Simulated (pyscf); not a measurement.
Routes from `[SH][GeH3]`

Candidate steps break at most two bonds and form at most two. Each was searched with GFN2-xTB (tblite) first. PySCF, gas phase, ωB97X-D3(BJ)/def2-SVP geometries. Energies: ωB97M-D3(BJ)/def2-TZVP, kcal/mol, from the reactant's lowest minimum found, singlet surface; ΔG‡ with ideal gas, 1 atm, RRHO with modes under 100 cm⁻¹ raised to 100, one conformer, R ln 2 for chiral ones without a mode under 150 cm⁻¹.

```tsv
products	type	ΔE‡	ΔE	ΔG‡ 298 K	ΔG‡ 900 K	ν‡ (cm⁻¹)
H₂S + GeH₂ [singlet]	1,1-elimination	53.9	+47.5	51.2	50.7	1148i
S=GeH₂ + H₂	elimination	61.5	+33.4	59.9	62.3	1489i
```

Row 1: On the product side the descent ends in an adduct with a Ge–S contact, 18.2 kcal/mol under the separated species and 21.0 kcal/mol under the saddle at ωB97X-D3(BJ)/def2-TZVP. 

Candidates for which no direct saddle was found, with how the search ended (this doesn't prove that none exists):
- HS–GeH: + H₂: search ended without exactly one imaginary mode

Plain bond fissions and candidates not yet searched are not listed, and one of them may be faster. Each barrier is that of the saddle found; lower ones may exist. Elements up to Kr have no core potential and no relativistic terms here.
